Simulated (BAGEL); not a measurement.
**HF/STO-3G (density fitting with qzvpp-jkfit) run of C2H3Cl2N (SMILES [H]/N=C/C(Cl)Cl)**

What is the energy change on altering one bond length of C2H3Cl2N at HF/STO-3G (density fitting with qzvpp-jkfit)? 

Program for the calculation: BAGEL 1.2.2.

2 further runs of the same task are left out: 2 that didn't finish.

### Step 1. Starting point

The species is C2H3Cl2N (8 atoms), meant as a singlet with charge 0. SMILES: `[H]/N=C/C(Cl)Cl`. The coordinates come from a GFN2-xTB relaxation. This is one conformer, not always the lowest.

Bond lengths: N1–C2 1.251 Å, C2–C3 1.493 Å, C3–Cl4 1.778 Å, C3–Cl5 1.779 Å, N1–H6 1.017 Å, C2–H7 1.095 Å, C3–H8 1.091 Å. Angles: N1–C2–C3 118.5°, C2–C3–Cl4 109.0°, C2–C3–Cl5 108.9°, Cl4–C3–Cl5 110.0°, N1–C2–H7 127.0°, C3–C2–H7 114.5°, C2–N1–H6 116.1°, C2–C3–H8 111.7°, Cl4–C3–H8 108.6°, Cl5–C3–H8 108.6°.

### Step 2. The energy at HF/STO-3G (density fitting with qzvpp-jkfit)

Contents of input.json:

```json
{ "bagel": [

{
  "title": "molecule",
  "basis": "sto-3g",
  "df_basis": "qzvpp-jkfit",
  "angstrom": true,
  "geometry": [
    { "atom": "N", "xyz": [    1.087350,   -0.527670,    1.033750 ] },
    { "atom": "C", "xyz": [    0.215170,    0.214410,    0.531000 ] },
    { "atom": "C", "xyz": [   -0.399460,   -0.188000,   -0.769240 ] },
    { "atom": "Cl", "xyz": [   -2.152090,   -0.387770,   -0.544200 ] },
    { "atom": "Cl", "xyz": [   -0.082420,    1.080910,   -1.974590 ] },
    { "atom": "H", "xyz": [    1.482960,   -0.218650,    1.917920 ] },
    { "atom": "H", "xyz": [   -0.165750,    1.155480,    0.941860 ] },
    { "atom": "H", "xyz": [    0.014250,   -1.128710,   -1.136500 ] }
  ]
},
{
  "title": "hf"
},
{
  "title": "print",
  "file": "orbitals.molden",
  "orbitals": true
}

]}
```

Run with:

```sh
$ BAGEL_NUM_THREADS=1 BAGEL input.json > input.out
```

Output:

```text
* using 1 threads per process

  ===============================================================
  ===============================================================

  *** Geometry ***

  { "atom" : "N", "xyz" : [      2.054794,     -0.997152,      1.953504 ] },
  { "atom" : "C", "xyz" : [      0.406612,      0.405176,      1.003445 ] },
  { "atom" : "C", "xyz" : [     -0.754870,     -0.355269,     -1.453653 ] },
  { "atom" : "Cl", "xyz" : [     -4.066861,     -0.732779,     -1.028389 ] },
  { "atom" : "Cl", "xyz" : [     -0.155751,      2.042624,     -3.731434 ] },
  { "atom" : "H", "xyz" : [      2.802388,     -0.413189,      3.624344 ] },
  { "atom" : "H", "xyz" : [     -0.313222,      2.183541,      1.779857 ] },
  { "atom" : "H", "xyz" : [      0.026929,     -2.132953,     -2.147674 ] },

  Number of auxiliary basis functions:      537

  Since a DF basis is specified, we compute 2- and 3-index integrals:
    o Being stored without compression. Storage requirement is 0.006 GB

  Number of basis functions:       36
  Number of electrons      :       56

    * METHOD: MOLECULE                             0.20

  *** RHF ***

  === Nuclear Repulsion ===
   265.1695482590

      * DIIS with orbital gradients will be used.

  === RHF iteration (sto-3g) ===
      0      -1039.21235932          0.02065445           0.03
      1      -1039.35042443          0.01123188           0.03
      2      -1039.39475446          0.00135410           0.03
      3      -1039.39605931          0.00049630           0.03
      4      -1039.39624707          0.00014335           0.03
      5      -1039.39626804          0.00003277           0.03
      6      -1039.39626915          0.00000508           0.03
      7      -1039.39626918          0.00000084           0.03
      8      -1039.39626918          0.00000032           0.03
      9      -1039.39626918          0.00000008           0.03
     10      -1039.39626918          0.00000002           0.03
     11      -1039.39626918          0.00000001           0.03
    * SCF iteration converged.

    * Permanent dipole moment:
           (   -0.487873,    -0.104510,    -0.809817) a.u.

    * METHOD: HF                                   0.45

    * METHOD: PRINT                                0.00

  ===============================================================
```

Run time: 0.91 s. Hardware: 1 thread of Arm Neoverse V2, shared host.

### Step 3. The distorted shape, same level

Contents of input.json:

```json
{ "bagel": [

{
  "title": "molecule",
  "basis": "sto-3g",
  "df_basis": "qzvpp-jkfit",
  "angstrom": true,
  "geometry": [
    { "atom": "N", "xyz": [    1.824889,   -0.044789,    2.594001 ] },
    { "atom": "C", "xyz": [    0.952709,    0.697291,    2.091251 ] },
    { "atom": "C", "xyz": [   -0.399460,   -0.188000,   -0.769240 ] },
    { "atom": "Cl", "xyz": [   -2.152090,   -0.387770,   -0.544200 ] },
    { "atom": "Cl", "xyz": [   -0.082420,    1.080910,   -1.974590 ] },
    { "atom": "H", "xyz": [    2.220499,    0.264231,    3.478171 ] },
    { "atom": "H", "xyz": [    0.571789,    1.638361,    2.502111 ] },
    { "atom": "H", "xyz": [    0.014250,   -1.128710,   -1.136500 ] }
  ]
},
{ "title": "hf" },
{ "title": "print", "file": "orbitals.molden", "orbitals": true }

]}
```

Run with:

```sh
$ BAGEL_NUM_THREADS=1 BAGEL input.json > input.out
```

Output:

```text
* using 1 threads per process

  ===============================================================
  ===============================================================

  *** Geometry ***

  { "atom" : "N", "xyz" : [      3.448540,     -0.084639,      4.901951 ] },
  { "atom" : "C", "xyz" : [      1.800359,      1.317689,      3.951892 ] },
  { "atom" : "C", "xyz" : [     -0.754870,     -0.355269,     -1.453653 ] },
  { "atom" : "Cl", "xyz" : [     -4.066861,     -0.732779,     -1.028389 ] },
  { "atom" : "Cl", "xyz" : [     -0.155751,      2.042624,     -3.731434 ] },
  { "atom" : "H", "xyz" : [      4.196135,      0.499324,      6.572791 ] },
  { "atom" : "H", "xyz" : [      1.080525,      3.096054,      4.728305 ] },
  { "atom" : "H", "xyz" : [      0.026929,     -2.132953,     -2.147674 ] },

  Number of auxiliary basis functions:      537

  Since a DF basis is specified, we compute 2- and 3-index integrals:
    o Being stored without compression. Storage requirement is 0.006 GB

  Number of basis functions:       36
  Number of electrons      :       56

    * METHOD: MOLECULE                             0.19

  *** RHF ***

  === Nuclear Repulsion ===
   223.7113723207

      * DIIS with orbital gradients will be used.

  === RHF iteration (sto-3g) ===
      0      -1038.96305015          0.01609037           0.03
      1      -1039.02687849          0.01289576           0.03
      2      -1039.07810388          0.00191272           0.03
      3      -1039.08008688          0.00110741           0.03
      4      -1039.08061391          0.00057936           0.03
      5      -1039.08082855          0.00018450           0.03
      6      -1039.08087019          0.00008301           0.03
      7      -1039.08087891          0.00001888           0.03
      8      -1039.08087942          0.00000815           0.03
      9      -1039.08087947          0.00000434           0.03
     10      -1039.08087948          0.00000196           0.03
     11      -1039.08087949          0.00000039           0.03
     12      -1039.08087949          0.00000012           0.03
     13      -1039.08087949          0.00000005           0.03
     14      -1039.08087949          0.00000002           0.03
     15      -1039.08087949          0.00000001           0.03
     16      -1039.08087949          0.00000001           0.03
    * SCF iteration converged.

    * Permanent dipole moment:
           (   -1.025961,    -0.337647,    -1.825960) a.u.

    * METHOD: HF                                   0.55

    * METHOD: PRINT                                0.00

  ===============================================================
```

Run time: 0.99 s. Hardware: 1 thread of Arm Neoverse V2, shared host.

### Step 4. Outcome

At HF/STO-3G (density fitting with qzvpp-jkfit):

```
                                                         quantity           value
                                        first shape: total energy  -1039.39627 Eh
                                       first shape: dipole moment          2.42 D
                                         first shape: HOMO energy       -10.32 eV
                                         first shape: LUMO energy         6.40 eV
                                       first shape: HOMO–LUMO gap        16.72 eV
                                    distorted shape: total energy  -1039.08088 Eh
                                   distorted shape: dipole moment          5.39 D
                                     distorted shape: HOMO energy        -5.22 eV
                                     distorted shape: LUMO energy         0.34 eV
                                   distorted shape: HOMO–LUMO gap         5.56 eV
energy change with the C2–C3 bond stretched from 1.493 to 3.285 Å        8.582 eV
```

One bond (distorted shape) is far stretched, which a spin-restricted single reference describes badly; a broken-symmetry solution may lie lower. With the C2–C3 bond stretched from 1.493 to 3.285 Å the energy rises by 8.58 eV (828 kJ/mol). The first shape isn't relaxed at this level, so the change isn't measured from a minimum. A restricted reference can't describe the breaking bond well at this length. The minimal basis adds a large error of its own.
